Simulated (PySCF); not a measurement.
An unknown is described by computed data only.

Elements present: C, H and N. Monoisotopic mass: 81.0578 u.

* XPS: C1s 289.5 (×2), C1s 290.3 (×2), C1s 292.2, N1s 406.0 eV [ΔSCF SCAN, pcX-2 on the ionised atom, pcseg-1 elsewhere, spin-free X2C]
* UV, strongest line: among the 8 lowest singlet transitions: S2 at 6.33 eV (196 nm, f = 0.130) [TDDFT PBE0/def2-SVPD]
* Triplet: lowest triplet excitation (Tamm–Dancoff): 4.38 eV [TDA PBE0/def2-SVPD]
* Dipole: 2.16 D [PBE0/def2-SVPD]
* UV, first state: lowest singlet excitation: 5.75 eV (216 nm, f = 0.000) [TDDFT PBE0/def2-SVPD]
* Rotational structure: rotational constants A, B, C: 8.909, 3.613, 2.613 GHz [GFN2-xTB]

The electronic properties come from PySCF, for the isolated species, density fitting. Levels stand in brackets. Isolated species at its GFN2-xTB geometry, gas phase.

Q: Which formula fits the mass and the elements?

A: C5H7N (calculated 81.0578). No other formula that holds each of these elements comes within 0.0003 u with a fitting electron parity and a possible valence count.

Q: What is the compound? Reason from the data.

A: Numbering: `[CH3:1][n:2]1[cH:3][cH:4][cH:5][cH:6]1`. Its formula, C5H7N, gives 3 degrees of unsaturation: 1 ring and 2 π bonds in the structure found (Kekulé form). The core levels belong to: C1s 289.5 eV, aromatic CH carbon [C4/C5]; C1s 290.3 eV, aromatic CH next to a ring nitrogen [C3/C6]; C1s 292.2 eV, N-methyl carbon [C1]; N1s 406.0 eV, pyrrole-type nitrogen [N2]. The optimised geometry has point group Cs and is an asymmetric top. Structure: `Cn1cccc1`. Computed isomers that give other values at the same levels: `[H]/N=C/C(=C)C=C` (rotational constant A: 6.542 GHz; this holds for the one conformer computed); `C=CCCC#N` (lowest singlet excitation: 7.20 eV (172 nm, f = 0.032)); `C=CC(=N)C=C` (rotational constant A: 9.953 GHz; this holds for the one conformer computed). The assignments are read from this structure; whether some other isomer fits the data as well wasn't checked.

Time and hardware: 5 timed runs behind this (inputs of 13 atoms) needed 16 to 51 s of wall time each (median 26 s), on one thread of Intel Xeon at 2.5 GHz (where recorded). Some hosts were shared with other jobs.
